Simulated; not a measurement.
Input: A basis named .json is the Basis Set Exchange file of that set.

Input:
```yaml
crystal:
  periodic: [false, false, false]
  atoms:
    - {symbol: C, position_ang: [-0.00084066, 0.06417934, -1.20111192]}
    - {symbol: Si, position_ang: [0.00020234, 0.04776781, 0.68085373]}
    - {symbol: H, position_ang: [0.00228281, -0.95744935, -1.59188620]}
    - {symbol: H, position_ang: [-0.88652208, 0.57124442, -1.58638550]}
    - {symbol: H, position_ang: [0.88111184, 0.57700419, -1.58731491]}
    - {symbol: H, position_ang: [-1.21072394, -0.62626610, 1.22079099]}
    - {symbol: H, position_ang: [1.21606260, -0.61835849, 1.21951500]}
basis:
  gaussian:
    orbitals: def2-QZVPP.json
hamiltonian:
  xc: {name: PBE0}
magnetization: {spin_polarized: true, initial_magnetization: 1}
```

Q: What final total energy does it print?

A: -330.41563 Eh (PBE0/def2-QZVPP). The basis has 277 functions.
